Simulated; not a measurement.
We consider fcc Al, described by PBE (plane waves, PAW).

A relaxed, unreconstructed slab of the (211) face has 24 atoms, two equal faces of 19.997 Å² each and an energy of -12897.7125 eV. A bulk cell of 6 atoms with the same orientation and in-plane k mesh has -3225.0196 eV. Energies are extrapolated to zero smearing.

Run with plane-wave cutoff 500 eV, 8×20×1 k mesh (along the axes of the cell as run), Fermi–Dirac smearing 0.1 eV, scalar-relativistic PAW data made under PBE.

Worked out: γ = (E_slab − N E_bulk per atom)/2A = [-12897.7125 − 24 × (-3225.0196/6)]/(2 × 19.997) = 0.0592 eV/Å². With 16.022 J/m² per eV/Å² this is 0.95 J/m², or 1.18 eV per surface cell and face.
